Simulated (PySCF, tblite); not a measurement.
# C2HF: bond homolysis

Aim: compute the bond homolysis of C2HF (`C#CF`).

Computed with tblite 0.8.0 and PySCF 2.14.0 and routines of our own; the level stands in each step. Atoms count from 0.

## (1) The starting structure

4 atoms, charge 0, multiplicity 1; geometry from: start built from the parent or by distance geometry.

## (2) Relaxing the molecule with GFN2-xTB

The job: settings as JSON, then the geometry in Å.

```
{"job": {"kind": "relax", "xc": "GFN2-xTB", "basis": "xTB"}, "charge": 0, "multiplicity": 1}
C     -0.629800     0.022000    -0.020100
C      0.499100    -0.013000    -0.392900
F      1.817800    -0.071900    -0.772500
H     -1.666600     0.072500     0.268100
```

The run is started by

```sh
> OMP_NUM_THREADS=1 python redox_run.py task.json out
```

This one command runs all jobs of the session in turn.

What it wrote:

```text
step      E/eV     max force
  0    -256.36105    3.457
  1    -256.33089    6.409
  2    -256.52703    0.968
  3    -256.54018    0.347
  4    -256.54266    0.097
  5    -256.54280    0.037
  6    -256.54283    0.032
  7    -256.54306    0.059
  8    -256.54317    0.042
  9    -256.54319    0.013
 10    -256.54320    0.005
```

The steps of the relaxation: (the energy doesn't fall at every step)

| step | energy from step 0 (eV) | largest force (eV/Å) |
| --- | --- | --- |
| 0 | 0.0000 | 3.4571 |
| 1 | 0.0302 | 6.4090 |
| 2 | -0.1660 | 0.9677 |
| 3 | -0.1791 | 0.3467 |
| 4 | -0.1816 | 0.0973 |
| 5 | -0.1818 | 0.0366 |
| 6 | -0.1818 | 0.0316 |
| 7 | -0.1820 | 0.0587 |
| 8 | -0.1821 | 0.0424 |
| 9 | -0.1821 | 0.0132 |
| 10 | -0.1822 | 0.0052 |

Close pairs (by a distance rule), those that changed most:

```csv
bond,before (Å),after (Å),change (Å)
C1–F2,1.374,1.283,-0.090
C0–H3,1.077,1.046,-0.031
C0–C1,1.189,1.192,+0.003
```

The end geometry stands in the next job.

## (3) Harmonic vibrations with GFN2-xTB

The job: settings as JSON, then the geometry in Å.

```
{"job": {"kind": "ir", "xc": "GFN2-xTB", "basis": "xTB"}, "charge": 0, "multiplicity": 1}
C     -0.621687     0.027314    -0.038895
C      0.518984    -0.018547    -0.383520
F      1.746120    -0.067645    -0.755933
H     -1.622949     0.068423     0.261000
```

What it wrote:

```text
mode    cm-1     km/mol
  1     266.2     18.21
  2     266.3     18.21
  3     626.5     14.63
  4     626.6     14.64
  5    1052.9    121.58
  6    2377.1    160.60
  7    3429.2     53.29
ZPE 51.708  H(298)-E 63.666  G(298)-E -6.520 kJ/mol  S 235.40 J/(mol K)
```

The strongest bands and the atoms that carry them (share of the mass-weighted mode):

```
cm⁻¹  km/mol                      atoms
 266    18.2           C1 67 %, C0 23 %
 266    18.2           C1 67 %, C0 23 %
 626    14.6                    H3 85 %
 627    14.6                    H3 85 %
1053   121.6  F2 55 %, C0 32 %, C1 10 %
2377   160.6           C1 61 %, C0 28 %
3429    53.3           H3 86 %, C0 13 %
```

## (4) Relaxing the molecule at PBE0-D3(BJ)/def2-SVP

The job: settings as JSON, then the geometry in Å.

```
{"job": {"xc": "PBE0", "basis": "def2-SVP", "d3": "d3bj", "grid": 1, "kind": "geom"}, "charge": 0, "multiplicity": 1}
C     -0.621687     0.027314    -0.038895
C      0.518984    -0.018547    -0.383520
F      1.746120    -0.067645    -0.755933
H     -1.622949     0.068423     0.261000
```

What it wrote:

```text
step   0  E = -176.21887393  max force = 0.036816
step   1  E = -176.21974277  max force = 0.003280
step   2  E = -176.21858668  max force = 0.016107
step   3  E = -176.21924829  max force = 0.012077
step   4  E = -176.21949021  max force = 0.006216
step   5  E = -176.21968944  max force = 0.003543
step   6  E = -176.21984473  max force = 0.000496
step   7  E = -176.21985024  max force = 0.000275
optimisation converged
```

It took 3.6 s on 1 thread of Arm Neoverse V2, shared host.

The steps of the relaxation: (the energy doesn't fall at every step)

```
step  energy from step 0 (eV)  largest force component (eV/Å)
   0                   0.0000                          1.8932
   1                  -0.0236                          0.1687
   2                   0.0078                          0.8283
   3                  -0.0102                          0.6210
   4                  -0.0168                          0.3196
   5                  -0.0222                          0.1822
   6                  -0.0264                          0.0255
   7                  -0.0266                          0.0141
```

Close pairs (by a distance rule), those that changed most:

```
 bond  before (Å)  after (Å)  change (Å)
C0–H3       1.046      1.073      +0.027
C1–F2       1.283      1.271      -0.013
C0–C1       1.192      1.204      +0.011
```

The next job starts from the end point, and lists it.

| at the end point | value |
| --- | --- |
| point group (found at 0.08 Å tolerance) | Cinfv |
| rotational constants (GHz, main isotopes) | 9.711, 9.711 |
| dipole moment (D) | 0.52 |

## (5) Harmonic vibrations (C₂HF): PBE0-D3(BJ)/def2-SVP

The job: settings as JSON, then the geometry in Å.

```
{"job": {"xc": "PBE0", "basis": "def2-SVP", "d3": "d3bj", "grid": 2, "kind": "hessian"}, "charge": 0, "multiplicity": 1}
C     -0.621109     0.035014    -0.052976
C      0.535891    -0.025824    -0.379758
F      1.756987    -0.089367    -0.725304
H     -1.651962     0.088234     0.239918
```

What it wrote:

```text
coarse grid: 3880 points
cycle   1  E = -176.1576369490  dE =  4.307e-01  |g| = 4.308e-01  |ddm| = 2.373e+00
cycle   2  E = -176.0991820546  dE =  5.845e-02  |g| = 6.350e-01  |ddm| = 7.056e-01
cycle   3  E = -176.1886017530  dE = -8.942e-02  |g| = 1.602e-01  |ddm| = 5.512e-01
cycle   4  E = -176.1949994875  dE = -6.398e-03  |g| = 3.644e-02  |ddm| = 1.556e-01
cycle   5  E = -176.1952015920  dE = -2.021e-04  |g| = 7.209e-03  |ddm| = 2.607e-02
cycle   6  E = -176.1952128420  dE = -1.125e-05  |g| = 1.659e-03  |ddm| = 8.232e-03
cycle   7  E = -176.1952135284  dE = -6.864e-07  |g| = 1.111e-04  |ddm| = 1.493e-03
final grid: 39392 points
cycle   8  E = -176.2198442596  dE = -8.382e-06  |g| = 2.459e-03  |ddm| = 9.816e-03
cycle   9  E = -176.2198439794  dE =  2.802e-07  |g| = 2.912e-03  |ddm| = 4.550e-03
cycle  10  E = -176.2198457155  dE = -1.736e-06  |g| = 7.303e-04  |ddm| = 2.541e-03
cycle  11  E = -176.2198458214  dE = -1.060e-07  |g| = 2.101e-04  |ddm| = 7.102e-04
cycle  12  E = -176.2198458315  dE = -1.008e-08  |g| = 5.304e-05  |ddm| = 1.879e-04
cycle  13  E = -176.2198458321  dE = -6.478e-10  |g| = 3.690e-06  |ddm| = 3.766e-05
cycle  14  E = -176.2198458321  dE = -3.070e-12  |g| = 4.618e-07  |ddm| = 3.519e-06
converged SCF energy = -176.2198458321

mode    cm-1
  1     434.4
  2     434.4
  3     654.4
  4     654.4
  5    1120.5
  6    2358.0
  7    3507.5
ZPE 54.811  H(298)-E 65.699  G(298)-E -2.417 kJ/mol  S 228.46 J/(mol K)
```

Wall time 7.3 s (1 thread of Arm Neoverse V2, shared host); peak memory 0.57 GiB.

Zero-point energy 54.81 kJ/mol (xTB gave 51.71).

## (6) Single point (C2HF): wB97X-D3(BJ)/def2-TZVP

Geometry: PBE0-D3(BJ)/def2-SVP.

The job: settings as JSON, then the geometry in Å.

```
{"job": {"kind": "sp", "xc": "wB97X", "basis": "def2-TZVP", "d3": "d3bj", "grid": 2}, "charge": 0, "multiplicity": 1}
C     -0.621109     0.035014    -0.052976
C      0.535891    -0.025824    -0.379758
F      1.756987    -0.089367    -0.725304
H     -1.651962     0.088234     0.239918
```

What it wrote:

```text
coarse grid: 3880 points
cycle   1  E = -176.6171265453  dE =  4.670e-01  |g| = 4.355e-01  |ddm| = 2.502e+00
cycle   2  E = -176.6231707323  dE = -6.044e-03  |g| = 4.070e-01  |ddm| = 4.815e-01
cycle   3  E = -176.6533452240  dE = -3.017e-02  |g| = 6.488e-02  |ddm| = 2.339e-01
cycle   4  E = -176.6543078642  dE = -9.626e-04  |g| = 2.338e-02  |ddm| = 7.400e-02
cycle   5  E = -176.6544025262  dE = -9.466e-05  |g| = 9.035e-03  |ddm| = 2.179e-02
cycle   6  E = -176.6544162801  dE = -1.375e-05  |g| = 9.370e-04  |ddm| = 1.026e-02
cycle   7  E = -176.6544165792  dE = -2.991e-07  |g| = 2.352e-04  |ddm| = 1.829e-03
final grid: 39392 points
cycle   8  E = -176.6518745250  dE = -2.210e-05  |g| = 5.488e-03  |ddm| = 4.056e-02
cycle   9  E = -176.6518739868  dE =  5.381e-07  |g| = 5.776e-03  |ddm| = 7.957e-03
cycle  10  E = -176.6518782172  dE = -4.230e-06  |g| = 3.098e-04  |ddm| = 3.865e-03
cycle  11  E = -176.6518782325  dE = -1.527e-08  |g| = 1.747e-04  |ddm| = 3.774e-04
cycle  12  E = -176.6518782393  dE = -6.801e-09  |g| = 4.894e-05  |ddm| = 1.071e-04
converged SCF energy = -176.6518782393
```

Wall time 1.1 s (1 thread of Arm Neoverse V2, shared host).

## (7) Geometry optimisation at PBE0-D3(BJ)/def2-SVP

This step treats C2H radical, labelled `[C]#C` (the label fixes atoms and charge, not where charge and spin sit).

The job: settings as JSON, then the geometry in Å.

```
{"job": {"xc": "PBE0", "basis": "def2-SVP", "d3": "d3bj", "grid": 1, "kind": "geom"}, "charge": 0, "multiplicity": 2}
C     -0.613857     0.032772    -0.060032
C      0.527020    -0.018865    -0.401257
H     -1.627381     0.078441     0.243366
```

What it wrote:

```text
step   0  E = -76.45020271  max force = 0.041697
step   1  E = -76.45123524  max force = 0.003113
step   2  E = -76.45123892  max force = 0.000350
optimisation converged
```

Wall time 0.93 s (1 thread of Arm Neoverse V2, shared host).

Relaxation path:

| step | energy from step 0 (eV) | largest force component (eV/Å) |
| --- | --- | --- |
| 0 | 0.0000 | 2.1441 |
| 1 | -0.0281 | 0.1601 |
| 2 | -0.0282 | 0.0180 |

Close pairs (by a distance rule), those that changed most:

```csv
bond,before (Å),after (Å),change (Å)
C0–C1,1.192,1.212,+0.020
C0–H2,1.059,1.076,+0.017
```

The final coordinates are the input of the step that follows.

```
                         at the end point           value
  point group (found at 0.08 Å tolerance)           Cinfv
rotational constants (GHz, main isotopes)  43.739, 43.739
                        dipole moment (D)            0.75
                                     ⟨S²⟩           0.792
```

## (8) Harmonic vibrations (C₂H radical): PBE0-D3(BJ)/def2-SVP

The job: settings as JSON, then the geometry in Å.

```
{"job": {"xc": "PBE0", "basis": "def2-SVP", "d3": "d3bj", "grid": 2, "kind": "hessian"}, "charge": 0, "multiplicity": 2}
C     -0.614880     0.032229    -0.059358
C      0.544839    -0.018653    -0.408704
H     -1.644439     0.078648     0.250147
```

What it wrote:

```text
coarse grid: 2792 points
cycle   1  E = -76.4114941058  dE =  1.484e-01  |g| = 2.081e-01  |ddm| = 1.437e+00
cycle   2  E = -76.3892404168  dE =  2.225e-02  |g| = 2.975e-01  |ddm| = 5.914e-01
cycle   3  E = -76.4319161490  dE = -4.268e-02  |g| = 9.464e-02  |ddm| = 2.775e-01
cycle   4  E = -76.4371361742  dE = -5.220e-03  |g| = 1.449e-02  |ddm| = 8.850e-02
cycle   5  E = -76.4375405198  dE = -4.043e-04  |g| = 6.843e-03  |ddm| = 2.942e-02
cycle   6  E = -76.4377352441  dE = -1.947e-04  |g| = 3.989e-03  |ddm| = 2.286e-02
cycle   7  E = -76.4378356135  dE = -1.004e-04  |g| = 5.956e-04  |ddm| = 2.944e-02
cycle   8  E = -76.4378370553  dE = -1.442e-06  |g| = 8.951e-05  |ddm| = 3.481e-03
final grid: 27792 points
cycle   9  E = -76.4512424846  dE = -5.245e-06  |g| = 1.569e-03  |ddm| = 5.418e-03
cycle  10  E = -76.4512417719  dE =  7.127e-07  |g| = 2.051e-03  |ddm| = 2.843e-03
cycle  11  E = -76.4512437100  dE = -1.938e-06  |g| = 6.980e-04  |ddm| = 1.863e-03
cycle  12  E = -76.4512440007  dE = -2.907e-07  |g| = 6.701e-05  |ddm| = 6.191e-04
cycle  13  E = -76.4512440212  dE = -2.046e-08  |g| = 4.630e-05  |ddm| = 2.572e-04
cycle  14  E = -76.4512440416  dE = -2.047e-08  |g| = 2.305e-05  |ddm| = 4.195e-04
cycle  15  E = -76.4512440487  dE = -7.086e-09  |g| = 9.205e-06  |ddm| = 3.413e-04
cycle  16  E = -76.4512440497  dE = -1.008e-09  |g| = 5.197e-06  |ddm| = 1.105e-04
cycle  17  E = -76.4512440501  dE = -3.792e-10  |g| = 9.726e-07  |ddm| = 9.965e-05
cycle  18  E = -76.4512440501  dE = -5.812e-12  |g| = 2.496e-07  |ddm| = 1.185e-05
converged SCF energy = -76.4512440501

mode    cm-1
  1     542.8
  2     546.4
  3    2105.2
  4    3475.4
ZPE 39.894  H(298)-E 49.586  G(298)-E -12.712 kJ/mol  S 208.95 J/(mol K)
```

Wall time 4.8 s (1 thread of Arm Neoverse V2, shared host).

Zero-point energy 39.89 kJ/mol (xTB gave 37.26).

## (9) Single point (C2H radical): wB97X-D3(BJ)/def2-TZVP

Geometry: PBE0-D3(BJ)/def2-SVP.

The job: settings as JSON, then the geometry in Å.

```
{"job": {"kind": "sp", "xc": "wB97X", "basis": "def2-TZVP", "d3": "d3bj", "grid": 2}, "charge": 0, "multiplicity": 2}
C     -0.614880     0.032229    -0.059358
C      0.544839    -0.018653    -0.408704
H     -1.644439     0.078648     0.250147
```

What it wrote:

```text
coarse grid: 2792 points
cycle   1  E = -76.6445366183  dE =  1.247e-01  |g| = 1.607e-01  |ddm| = 1.053e+00
cycle   2  E = -76.6591520611  dE = -1.462e-02  |g| = 1.029e-01  |ddm| = 2.043e-01
cycle   3  E = -76.6639194701  dE = -4.767e-03  |g| = 5.509e-02  |ddm| = 7.955e-02
cycle   4  E = -76.6660980957  dE = -2.179e-03  |g| = 1.496e-02  |ddm| = 5.675e-02
cycle   5  E = -76.6665986254  dE = -5.005e-04  |g| = 7.148e-03  |ddm| = 3.232e-02
cycle   6  E = -76.6667615379  dE = -1.629e-04  |g| = 4.394e-03  |ddm| = 1.361e-02
cycle   7  E = -76.6668576762  dE = -9.614e-05  |g| = 2.083e-03  |ddm| = 1.364e-02
cycle   8  E = -76.6668849285  dE = -2.725e-05  |g| = 6.441e-04  |ddm| = 1.015e-02
cycle   9  E = -76.6668875029  dE = -2.574e-06  |g| = 3.606e-04  |ddm| = 2.587e-03
final grid: 27792 points
cycle  10  E = -76.6620027616  dE = -8.975e-06  |g| = 7.476e-04  |ddm| = 1.193e-02
cycle  11  E = -76.6620030358  dE = -2.742e-07  |g| = 6.377e-04  |ddm| = 1.050e-03
cycle  12  E = -76.6620032687  dE = -2.329e-07  |g| = 2.438e-04  |ddm| = 4.235e-04
cycle  13  E = -76.6620034051  dE = -1.364e-07  |g| = 1.363e-04  |ddm| = 3.657e-04
cycle  14  E = -76.6620035402  dE = -1.351e-07  |g| = 9.864e-05  |ddm| = 4.839e-04
cycle  15  E = -76.6620036544  dE = -1.142e-07  |g| = 6.840e-05  |ddm| = 5.699e-04
cycle  16  E = -76.6620037190  dE = -6.463e-08  |g| = 5.495e-05  |ddm| = 4.271e-04
cycle  17  E = -76.6620037810  dE = -6.201e-08  |g| = 3.946e-05  |ddm| = 5.356e-04
cycle  18  E = -76.6620038343  dE = -5.329e-08  |g| = 1.215e-05  |ddm| = 9.146e-04
cycle  19  E = -76.6620038372  dE = -2.897e-09  |g| = 3.058e-06  |ddm| = 2.290e-04
converged SCF energy = -76.6620038372
```

It took 1.3 s on 1 thread of Arm Neoverse V2, shared host.

## (10) Single point (F radical): wB97X-D3(BJ)/def2-TZVP

Geometry: atom.

The job: settings as JSON, then the geometry in Å.

```
{"job": {"kind": "sp", "xc": "wB97X", "basis": "def2-TZVP", "d3": "d3bj", "grid": 2}, "charge": 0, "multiplicity": 2}
F      0.000000     0.000000     0.000000
```

What it wrote:

```text
coarse grid: 1088 points
cycle   1  E = -99.7669000920  dE = -1.819e-01  |g| = 1.189e-01  |ddm| = 4.753e-01
cycle   2  E = -99.7704884593  dE = -3.588e-03  |g| = 2.870e-02  |ddm| = 4.751e-02
cycle   3  E = -99.7707190887  dE = -2.306e-04  |g| = 1.679e-02  |ddm| = 1.905e-02
cycle   4  E = -99.7707965746  dE = -7.749e-05  |g| = 2.317e-03  |ddm| = 7.027e-03
cycle   5  E = -99.7708006092  dE = -4.035e-06  |g| = 3.355e-04  |ddm| = 2.437e-03
final grid: 11608 points
cycle   6  E = -99.7737899587  dE = -7.958e-06  |g| = 2.481e-03  |ddm| = 2.713e-03
cycle   7  E = -99.7737906544  dE = -6.958e-07  |g| = 1.729e-03  |ddm| = 1.562e-03
cycle   8  E = -99.7737913668  dE = -7.124e-07  |g| = 4.056e-05  |ddm| = 6.344e-04
cycle   9  E = -99.7737913674  dE = -5.714e-10  |g| = 3.257e-06  |ddm| = 2.823e-05
converged SCF energy = -99.7737913674
```

Run time: 0.15 s. Hardware: 1 thread of Arm Neoverse V2, shared host.

## (11) Relaxing the molecule with GFN2-xTB

This step treats C2F radical, labelled `[C]#CF` (the label fixes atoms and charge, not where charge and spin sit).

The job: settings as JSON, then the geometry in Å.

```
{"job": {"kind": "relax", "xc": "GFN2-xTB", "basis": "xTB"}, "charge": 0, "multiplicity": 2}
C     -0.604900     0.028900    -0.058300
C      0.525200    -0.017200    -0.402800
F      1.774400    -0.097000    -0.722100
```

What it wrote:

```text
step      E/eV     max force
  0    -239.25274    1.428
  1    -239.21391    3.589
  2    -239.25999    0.159
  3    -239.26037    0.128
  4    -239.26234    0.409
  5    -239.26681    2.453
  6    -239.27505    1.411
  7    -239.28302    1.344
  8    -239.25705    0.875
  9    -239.29219    0.516
 10    -239.29368    0.242
 11    -239.29409    0.006
```

Step by step: (the energy doesn't fall at every step)

```csv
step,energy from step 0 (eV),largest force (eV/Å)
0,0.0000,1.4279
1,0.0388,3.5886
2,-0.0072,0.1588
3,-0.0076,0.1277
4,-0.0096,0.4088
5,-0.0141,2.4535
6,-0.0223,1.4112
7,-0.0303,1.3439
8,-0.0043,0.8755
9,-0.0395,0.5156
10,-0.0409,0.2417
11,-0.0414,0.0059
```

Close pairs (by a distance rule), those that changed most:

```
 bond  before (Å)  after (Å)  change (Å)
C0–C1       1.182      1.207      +0.024
C1–F2       1.292      1.287      -0.005
```

The end geometry stands in the next job.

## (12) Vibrational analysis with GFN2-xTB

The job: settings as JSON, then the geometry in Å.

```
{"job": {"kind": "ir", "xc": "GFN2-xTB", "basis": "xTB"}, "charge": 0, "multiplicity": 2}
C     -0.581087    -0.006029     0.006834
C      0.503994     0.041204    -0.518843
F      1.771824    -0.120427    -0.671136
```

What it wrote:

```text
mode    cm-1     km/mol
  1     344.8     32.03
  2    1066.0     26.45
  3    2140.0    693.98
ZPE 21.238  H(298)-E 32.194  G(298)-E -40.459 kJ/mol  S 243.68 J/(mol K)
```

The strongest bands and the atoms that carry them (share of the mass-weighted mode):

```csv
cm⁻¹,km/mol,atoms
345,32.0,"C1 65 %, C0 22 %, F2 13 %"
1066,26.4,"F2 52 %, C0 32 %, C1 16 %"
2140,694.0,"C1 60 %, C0 38 %"
```

## (13) Geometry optimisation at PBE0-D3(BJ)/def2-SVP

This step treats C2F radical, labelled `[C]#CF` (the label fixes atoms and charge, not where charge and spin sit).

The job: settings as JSON, then the geometry in Å.

```
{"job": {"xc": "PBE0", "basis": "def2-SVP", "d3": "d3bj", "grid": 1, "kind": "geom"}, "charge": 0, "multiplicity": 2}
C     -0.581087    -0.006029     0.006834
C      0.503994     0.041204    -0.518843
F      1.771824    -0.120427    -0.671136
```

What it wrote:

```text
step   0  E = -175.49564446  max force = 0.066053
step   1  E = -175.48866456  max force = 0.095367
step   2  E = -175.49793266  max force = 0.018565
step   3  E = -175.49843429  max force = 0.021071
step   4  E = -175.49667032  max force = 0.041107
step   5  E = -175.49853733  max force = 0.019946
step   6  E = -175.49896916  max force = 0.006136
step   7  E = -175.49898883  max force = 0.000764
step   8  E = -175.49899302  max force = 0.000482
step   9  E = -175.49899441  max force = 0.000203
optimisation converged
```

It took 8.3 s on 1 thread of Arm Neoverse V2, shared host.

The steps of the relaxation: (the energy doesn't fall at every step)

```csv
step,energy from step 0 (eV),largest force component (eV/Å)
0,0.0000,3.3966
1,0.1899,4.9040
2,-0.0623,0.9547
3,-0.0759,1.0835
4,-0.0279,2.1138
5,-0.0787,1.0257
6,-0.0905,0.3155
7,-0.0910,0.0393
8,-0.0911,0.0248
9,-0.0912,0.0104
```

Close pairs (by a distance rule), those that changed most:

```csv
bond,before (Å),after (Å),change (Å)
C0–C1,1.207,1.268,+0.061
C1–F2,1.287,1.262,-0.025
```

The next job starts from the end point, and lists it.

```
                         at the end point                   value
  point group (found at 0.08 Å tolerance)                      Cs
rotational constants (GHz, main isotopes)  1354.6, 10.875, 10.788
                        dipole moment (D)                    1.76
                                     ⟨S²⟩                   0.771
```

## (14) Harmonic vibrations (C2F radical): PBE0-D3(BJ)/def2-SVP

The job: settings as JSON, then the geometry in Å.

```
{"job": {"xc": "PBE0", "basis": "def2-SVP", "d3": "d3bj", "grid": 2, "kind": "hessian"}, "charge": 0, "multiplicity": 2}
C     -0.621587     0.010521    -0.001064
C      0.536878     0.033675    -0.516090
F      1.779440    -0.129448    -0.665991
```

What it wrote:

```text
coarse grid: 3264 points
cycle   1  E = -175.4199467634  dE =  4.395e-01  |g| = 3.140e-01  |ddm| = 1.541e+00
cycle   2  E = -175.1983951548  dE =  2.216e-01  |g| = 7.103e-01  |ddm| = 1.110e+00
cycle   3  E = -175.4661177088  dE = -2.677e-01  |g| = 1.158e-01  |ddm| = 8.340e-01
cycle   4  E = -175.4716467239  dE = -5.529e-03  |g| = 5.235e-02  |ddm| = 1.401e-01
cycle   5  E = -175.4731150193  dE = -1.468e-03  |g| = 1.440e-02  |ddm| = 5.176e-02
cycle   6  E = -175.4735279016  dE = -4.129e-04  |g| = 8.380e-03  |ddm| = 4.288e-02
cycle   7  E = -175.4739005033  dE = -3.726e-04  |g| = 4.095e-03  |ddm| = 7.143e-02
cycle   8  E = -175.4739948446  dE = -9.434e-05  |g| = 3.005e-03  |ddm| = 3.781e-02
cycle   9  E = -175.4740454095  dE = -5.056e-05  |g| = 2.177e-03  |ddm| = 2.831e-02
cycle  10  E = -175.4740909611  dE = -4.555e-05  |g| = 7.824e-04  |ddm| = 4.286e-02
cycle  11  E = -175.4740976969  dE = -6.736e-06  |g| = 3.939e-04  |ddm| = 1.583e-02
final grid: 34024 points
cycle  12  E = -175.4989605534  dE = -6.148e-06  |g| = 1.591e-03  |ddm| = 4.500e-03
cycle  13  E = -175.4989600632  dE =  4.902e-07  |g| = 2.213e-03  |ddm| = 2.939e-03
cycle  14  E = -175.4989618684  dE = -1.805e-06  |g| = 3.259e-04  |ddm| = 1.651e-03
cycle  15  E = -175.4989619377  dE = -6.926e-08  |g| = 2.593e-04  |ddm| = 5.422e-04
cycle  16  E = -175.4989619936  dE = -5.594e-08  |g| = 1.064e-04  |ddm| = 4.121e-04
cycle  17  E = -175.4989620540  dE = -6.042e-08  |g| = 5.177e-05  |ddm| = 7.347e-04
cycle  18  E = -175.4989620735  dE = -1.949e-08  |g| = 3.172e-05  |ddm| = 3.968e-04
cycle  19  E = -175.4989620854  dE = -1.190e-08  |g| = 2.859e-05  |ddm| = 2.510e-04
cycle  20  E = -175.4989621124  dE = -2.695e-08  |g| = 2.305e-05  |ddm| = 6.298e-04
cycle  21  E = -175.4989621494  dE = -3.696e-08  |g| = 1.522e-05  |ddm| = 1.261e-03
cycle  22  E = -175.4989621597  dE = -1.034e-08  |g| = 1.165e-05  |ddm| = 6.248e-04
cycle  23  E = -175.4989621632  dE = -3.553e-09  |g| = 9.678e-06  |ddm| = 3.106e-04
cycle  24  E = -175.4989621643  dE = -1.092e-09  |g| = 8.109e-06  |ddm| = 1.133e-04
cycle  25  E = -175.4989621660  dE = -1.684e-09  |g| = 8.242e-06  |ddm| = 2.780e-04
cycle  26  E = -175.4989621666  dE = -5.450e-10  |g| = 3.237e-06  |ddm| = 1.276e-04
cycle  27  E = -175.4989621668  dE = -2.543e-10  |g| = 2.224e-06  |ddm| = 1.340e-04
cycle  28  E = -175.4989621668  dE = -2.740e-11  |g| = 8.540e-07  |ddm| = 3.839e-05
converged SCF energy = -175.4989621668

mode    cm-1
  1     426.3
  2    1014.7
  3    1750.7
ZPE 19.091  H(298)-E 29.850  G(298)-E -42.284 kJ/mol  S 241.94 J/(mol K)
```

Wall time 9.5 s (1 thread of Arm Neoverse V2, shared host); peak memory 0.58 GiB.

Zero-point energy 19.09 kJ/mol (xTB gave 21.24).

(Continued in part 2 of 3.)
